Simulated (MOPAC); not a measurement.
**CH4S3 (SMILES CSSS) at MNDO**

What is the adiabatic ionisation energy of CH4S3 at MNDO? 

Program for the calculation: MOPAC 23.2.5.

24 further runs of the same task are left out: 1 that didn't finish, 23 set aside as unsound or not needed.

## Step 1: The molecule

CH4S3: 8 atoms, total charge 0, spin state singlet. SMILES: `CSSS`. All atoms were displaced at random from a relaxed shape. The run starts from this shape.

Bond lengths: C1–S2 1.810 Å, S2–S3 2.018 Å, S3–S4 2.053 Å, C1–H5 1.073 Å, C1–H6 1.081 Å, C1–H7 1.094 Å, S4–H8 1.337 Å. Angles: C1–S2–S3 102.5°, S2–S3–S4 107.9°, S2–C1–H5 110.1°, S2–C1–H6 105.7°, S2–C1–H7 108.8°, S3–S4–H8 98.5°, H5–C1–H6 109.4°, H5–C1–H7 113.2°, H6–C1–H7 109.3°.

## Step 2: A geometry optimisation at MNDO

Input file calc.mop:

```
mndo ef cycles=300 disp gradients mullik gnorm=0.05 threads=1 aux(precision=6)
CH4S3

C     -0.370644 1     1.335573 1    -0.445947 1
S      0.851571 1     0.633297 1     0.689530 1
S      1.304117 1    -1.126445 1    -0.188445 1
S     -0.168596 1    -2.472019 1     0.297648 1
H      0.053834 1     1.442240 1    -1.425339 1
H     -0.610567 1     2.312388 1    -0.050298 1
H     -1.266976 1     0.708271 1    -0.429804 1
H      0.306644 1    -2.863701 1     1.484283 1
```

Launch:

```sh
$ mopac calc.mop
```

calc.out:

```text
MOPAC v23.2.5
MNDO CALCULATION RESULTS
[...]
 *  GNORM      - EXIT WHEN GRADIENT NORM DROPS BELOW 0.050
[...]
           Empirical Formula: C H4 S3  =     8 atoms
      MOLECULAR POINT GROUP   :   C1
[...]
 CYCLE:     1 TIME:   0.000 TIME LEFT:  2.00D  GRAD.:   143.657 HEAT:  8.778673
[...]
 CYCLE:    56 TIME:   0.000 TIME LEFT:  2.00D  GRAD.:     0.041 HEAT: -2.461030
[...]
     SCF FIELD WAS ACHIEVED
[...]
                              SUM =         -2.46103 KCAL/MOL = FINAL HEAT OF FORMATION
          TOTAL ENERGY            =       -871.35565 EV
          ELECTRONIC ENERGY       =      -2361.74943 EV
          CORE-CORE REPULSION     =       1490.39379 EV
          COSMO AREA              =        128.50 SQUARE ANGSTROMS
          COSMO VOLUME            =        119.34 CUBIC ANGSTROMS
          GRADIENT NORM           =          0.04112          =       0.01454 PER ATOM
          IONIZATION POTENTIAL    =         10.118856 EV
          HOMO LUMO ENERGIES (EV) =        -10.119 -0.620
          NO. OF FILLED LEVELS    =         13
          MOLECULAR WEIGHT        =        112.2226         POINT GROUP:  C1
[...]
                             CARTESIAN COORDINATES
   1    C       -0.290405137     1.432906401    -0.441852870
   2    S        0.716064434     0.542066727     0.639397801
   3    S        1.187095775    -1.136580497    -0.196571556
   4    S       -0.054799799    -2.492017798     0.379701394
   5    H        0.198365402     1.602035486    -1.419576820
   6    H       -0.481241036     2.413653492     0.034862694
   7    H       -1.259387880     0.927975370    -0.615073347
   8    H        0.530642768    -2.995982437     1.430296321
           Empirical Formula: C H4 S3  =     8 atoms
      MOLECULAR POINT GROUP   :   C1
[...]
              NET ATOMIC CHARGES AND DIPOLE CONTRIBUTIONS
  ATOM NO.   TYPE          CHARGE      No. of ELECS.   s-Pop       p-Pop
    1          C          -0.054885        4.0549     1.24517     2.80972
    2          S          -0.002695        6.0027     1.84878     4.15392
    3          S          -0.035542        6.0355     1.87857     4.15697
    4          S           0.027734        5.9723     1.85685     4.11542
    5          H           0.021126        0.9789     0.97887
    6          H           0.037670        0.9623     0.96233
    7          H           0.017286        0.9827     0.98271
    8          H          -0.010694        1.0107     1.01069
 DIPOLE           X         Y         Z       TOTAL
 POINT-CHG.    -0.341     0.308    -0.070     0.465
 HYBRID        -0.349     0.187     0.253     0.469
 SUM           -0.690     0.494     0.183     0.868
[...]
 * JOB ENDED NORMALLY *
[...]
```

It took 0.1 s on 1 thread of Arm Neoverse V1, shared host.

Step by step:

| step | energy from the first frame kept (eV) | largest force (eV/Å) |
| --- | --- | --- |
| 0 | 0.0000 | 3.0492 |
| 3 | -0.4526 | 0.6655 |
| 6 | -0.4650 | 0.4940 |
| 9 | -0.4712 | 0.0846 |
| 12 | -0.4742 | 0.1120 |
| 15 | -0.4766 | 0.0711 |
| 18 | -0.4785 | 0.0796 |
| 21 | -0.4821 | 0.0850 |
| 24 | -0.4845 | 0.0689 |
| 27 | -0.4854 | 0.0280 |
| 30 | -0.4863 | 0.0697 |
| 33 | -0.4872 | 0.0184 |
| 36 | -0.4873 | 0.0070 |
| 39 | -0.4873 | 0.0022 |
| 42 | -0.4873 | 0.0057 |
| 45 | -0.4873 | 0.0058 |
| 48 | -0.4873 | 0.0097 |
| 51 | -0.4873 | 0.0152 |
| 54 | -0.4874 | 0.0077 |
| 55 | -0.4874 | 0.0011 |

After the run. Bond lengths: C1–S2 1.725 Å, S2–S3 1.934 Å, S3–S4 1.927 Å, C1–H5 1.106 Å, C1–H6 1.107 Å, C1–H7 1.106 Å, S4–H8 1.304 Å. Angles: C1–S2–S3 108.6°, S2–S3–S4 108.9°, S2–C1–H5 112.0°, S2–C1–H6 106.7°, S2–C1–H7 111.9°, S3–S4–H8 102.9°, H5–C1–H6 108.7°, H5–C1–H7 108.6°, H6–C1–H7 108.7°.

## Step 3: The doublet cation: a geometry optimisation at MNDO

Input file run.mop:

```
GNORM=0.05 CYCLES=300 DISP CHARGE=1 MNDO AUX(PRECISION=6) THREADS=1


C     -0.290405 1     1.432906 1    -0.441853 1
S      0.716064 1     0.542067 1     0.639398 1
S      1.187096 1    -1.136580 1    -0.196572 1
S     -0.054800 1    -2.492018 1     0.379701 1
H      0.198365 1     1.602035 1    -1.419577 1
H     -0.481241 1     2.413653 1     0.034863 1
H     -1.259388 1     0.927975 1    -0.615073 1
H      0.530643 1    -2.995982 1     1.430296 1
```

Launch:

```sh
$ mopac run.mop
```

run.out (excerpt; [...] marks lines left out):

```text
MOPAC v23.2.5
MNDO CALCULATION RESULTS
[...]
 *  GNORM      - EXIT WHEN GRADIENT NORM DROPS BELOW 0.050
[...]
           Empirical Formula: C H4 S3  =     8 atoms
      MOLECULAR POINT GROUP   :   C1
[...]
 CYCLE:     1 TIME:   0.008 TIME LEFT:  2.00D  GRAD.:    25.962 HEAT:  219.9763
[...]
 CYCLE:   181 TIME:   0.000 TIME LEFT:  2.00D  GRAD.:     0.050 HEAT:  206.9713
[...]
     SCF FIELD WAS ACHIEVED
[...]
                              SUM =        206.97127 KCAL/MOL = FINAL HEAT OF FORMATION
          TOTAL ENERGY            =       -862.27380 EV
          ELECTRONIC ENERGY       =      -2334.63921 EV
          CORE-CORE REPULSION     =       1472.36541 EV
          COSMO AREA              =        128.71 SQUARE ANGSTROMS
          COSMO VOLUME            =        117.83 CUBIC ANGSTROMS
          GRADIENT NORM           =          0.04965          =       0.01756 PER ATOM
          IONIZATION POTENTIAL    =         15.243370 EV
          ALPHA SOMO LUMO (EV)    =        -15.611 -7.187
          BETA  SOMO LUMO (EV)    =        -15.243 -8.489
          NO. OF ALPHA ELECTRONS  =         13
          NO. OF BETA  ELECTRONS  =         12
          MOLECULAR WEIGHT        =        112.2226         POINT GROUP:  Cs
[...]
                             CARTESIAN COORDINATES
[...]
              NET ATOMIC CHARGES AND DIPOLE CONTRIBUTIONS
  ATOM NO.   TYPE          CHARGE      No. of ELECS.   s-Pop       p-Pop
    1          C          -0.074619        4.0746     1.25725     2.81736
    2          S           0.275628        5.7244     1.87033     3.85404
    3          S           0.211618        5.7884     1.87526     3.91312
    4          S           0.280573        5.7194     1.87849     3.84094
    5          H           0.069804        0.9302     0.93020
    6          H           0.098241        0.9018     0.90176
    7          H           0.070089        0.9299     0.92991
    8          H           0.068665        0.9313     0.93134
 DIPOLE           X         Y         Z       TOTAL
 POINT-CHG.     0.008     0.055    -0.054     0.078
 HYBRID         0.476    -0.107    -1.440     1.520
 SUM            0.484    -0.052    -1.493     1.571
[...]
                    (S**2)  =    0.753419
[...]
 * JOB ENDED NORMALLY *
[...]
```

Wall time 0.32 s (1 thread of Arm Neoverse V1, shared host).

The path in brief:

| step | energy from the first frame kept (eV) | largest force (eV/Å) |
| --- | --- | --- |
| 0 | 0.0000 | 0.7350 |
| 8 | -0.0452 | 0.2549 |
| 16 | -0.2775 | 0.7798 |
| 24 | -0.4671 | 0.1100 |
| 32 | -0.4838 | 0.1503 |
| 40 | -0.5176 | 0.7088 |
| 48 | -0.5437 | 0.1259 |
| 56 | -0.5514 | 0.0469 |
| 64 | -0.5549 | 0.0362 |
| 72 | -0.5560 | 0.0743 |
| 80 | -0.5572 | 0.0162 |
| 88 | -0.5577 | 0.0154 |
| 96 | -0.5588 | 0.0131 |
| 104 | -0.5598 | 0.1764 |
| 112 | -0.5610 | 0.0129 |
| 120 | -0.5608 | 0.0341 |
| 128 | -0.5621 | 0.0127 |
| 136 | -0.5623 | 0.1900 |
| 144 | -0.5635 | 0.0066 |
| 152 | -0.5636 | 0.0045 |
| 160 | -0.5639 | 0.0054 |
| 168 | -0.5639 | 0.0026 |
| 176 | -0.5640 | 0.0015 |
| 180 | -0.5640 | 0.0014 |

After the run. Bond lengths: C1–S2 1.739 Å, S2–S3 1.917 Å, S3–S4 1.925 Å, C1–H5 1.106 Å, C1–H6 1.110 Å, C1–H7 1.106 Å, S4–H8 1.311 Å. Angles: C1–S2–S3 108.1°, S2–S3–S4 106.4°, S2–C1–H5 111.5°, S2–C1–H6 105.0°, S2–C1–H7 111.4°, S3–S4–H8 100.8°, H5–C1–H6 109.5°, H5–C1–H7 109.8°, H6–C1–H7 109.5°.

## Step 4: Summary of results

Level: MNDO.

| quantity | value |
| --- | --- |
| run 1, MNDO: total energy at the end | -32.02173 Eh |
| run 1, MNDO: dipole moment | 0.87 D |
| run 1, MNDO: HOMO energy | -10.12 eV |
| run 1, MNDO: LUMO energy | -0.62 eV |
| run 1, MNDO: HOMO–LUMO gap | 9.50 eV |
| run 1, MNDO: heat of formation | -2.5 kcal/mol |
| doublet cation: total energy at the end | -31.68798 Eh |
| doublet cation: HOMO energy (over α and β) | -15.24 eV |
| doublet cation: LUMO energy (over α and β) | -8.49 eV |
| doublet cation: heat of formation | 207.0 kcal/mol |
| doublet cation: ⟨S²⟩ | 0.753 |
| adiabatic ionisation energy (to the doublet cation, no zero-point term) | 9.082 eV |

In words: The adiabatic ionisation energy (to the doublet cation, no zero-point term) is 9.08 eV (876 kJ/mol). The optimisation (run 1, MNDO) took 55 steps and changed the energy by -0.487 eV. Mulliken charges (run 1, MNDO) run from -0.16 on C1 to +0.07 on H6. The optimisation (doublet cation) took 180 steps and changed the energy by -0.564 eV.
